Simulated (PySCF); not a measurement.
C₃H₇N.
Z-matrix (Å and degrees, PBE0-D3(BJ)/def2-TZVP geometry), rows numbered from 1:
```
C 
C   1  1.3253
C   2  1.4922  1  124.52
N   3  1.4572  2  110.12  1  -125.89
H   1  1.0837  2  121.73  3  -179.76
H   1  1.0860  2  121.30  3    -0.13
H   2  1.0876  1  120.22  3  -178.92
H   3  1.0964  2  108.79  1   116.78
H   3  1.1006  2  109.12  1     0.55
H   4  1.0117  3  110.70  2  -175.07
H   4  1.0127  3  110.05  2    66.47
```

Computed with PySCF at wB97X-D/pcSseg-2, non-relativistic, on one gas-phase PBE0-D3(BJ)/def2-TZVP geometry that isn't relaxed in the solvent. The solvent is an IEF-PCM continuum (cavity from Bondi-type radii × 1.2). Only the electrostatic response of the medium enters.

Gas phase at wB97X-D/pcSseg-2: HOMO -8.92 eV, LUMO 1.92 eV, dipole 1.31 D.

What does the continuum do to the energy, the frontier levels and the dipole at wB97X-D/pcSseg-2 in chloroform?

```tsv
solvent	ε	E(solvent) − E(gas) (kcal/mol)	polarisation term (kcal/mol)	distortion of the solute (kcal/mol)	HOMO (eV)	LUMO (eV)	dipole (D)
chloroform	4.711	-3.28	-3.60	0.32	-8.94	1.97	1.62
```

The first energy column is the sum of the next two and covers electrostatics alone.

Which radius a makes the point-dipole formula ΔE = −[(ε − 1)/(2ε + 1)]·μ²/a³ give the value in chloroform, with the gas-phase dipole?

μ = 0.515 au and |ΔE| = 0.00523 Eh give a = 1.39 Å; the farthest nucleus lies 2.77 Å from the centroid of the nuclei, so such a sphere wouldn't even hold the nuclei. The formula assumes a rigid point dipole at the centre of a sphere.

Hardware: Arm Neoverse N1, one thread (shared host). Cost: 42 s wall, 1.1 GiB resident at most. This is the whole shielding run at wB97X-D/pcSseg-2 in chloroform, SCF included.

The pairwise dispersion term of wB97X-D wasn't added to the energies; at a given geometry it leaves orbitals and properties as they are.
